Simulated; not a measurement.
Reactions of C₃H₇FN₂ (`C=NC(C)(N)F`).

Computed with an electronic-structure code on PBE0-D4/def2-TZVP structures; ΔE is electronic, products minus reactants. CCSD(T)/CBS is the MP2 limit (def2-TZVPP, def2-QZVPP) plus CCSD(T) − MP2 in def2-TZVPP, frozen cores. This one scheme is used for every species, atoms too. DFT in def2-TZVPP. Open shells (•) are unrestricted, without spin–orbit coupling. Spin–orbit coupling would lower the free atoms: a little for C, F. Each species was taken in one conformer, which may not be the lowest.

| reaction | CCSD(T)/CBS(def2) (kJ/mol) |
| --- | --- |
| `C=NC(C)(N)F` → `CC(=N)C(N)F` | -21 |
| `C=NC(C)(N)F` + `C=O` → `CC(N)(F)C=O` + `C=N` | ? |
| `C=NC(C)(N)F` + H₂ → `CC(N)F` + `C=N` | -49 |
| `C=NC(C)(N)F` → 3 C• + F• + 7 H• + 2 N• | 5085 |
| `C=NC(C)(N)F` + H₂O → `C=NC(N)(O)F` + CH₄ | 3 |
| `C=NC(C)(N)F` + H₂O → `C=NC(C)(O)F` + NH₃ | ? |
| `C=NC(C)(N)F` + H–F → `C=NC(C)(F)F` + NH₃ | 2 |
| `C=NC(C)(N)F` + H–F → `C=NC(N)(F)F` + CH₄ | 3 |

(1) Fill in the missing values. (Best estimate.)

Largest T1 diagnostic: 0.015, for `C=O`.

Results:

(1) Computed: `C=NC(C)(N)F` + `C=O` → `CC(N)(F)C=O` + `C=N`: -14.8 kJ/mol; `C=NC(C)(N)F` + H₂O → `C=NC(C)(O)F` + NH₃: +4.3 kJ/mol.

Wall times of runs on species here (2 to 13 atoms): PBE0-D4/def2-TZVPP single point (15 runs), 0.05 to 3.8 s each; CCSD(T)/def2-TZVPP single point (15 runs), 0.1 s to 7.3 min each. They ran on 2 to 4 threads of various AMD EPYC, Arm Neoverse and Intel Xeon processors (where recorded). Some hosts were shared, and the program was a development build.
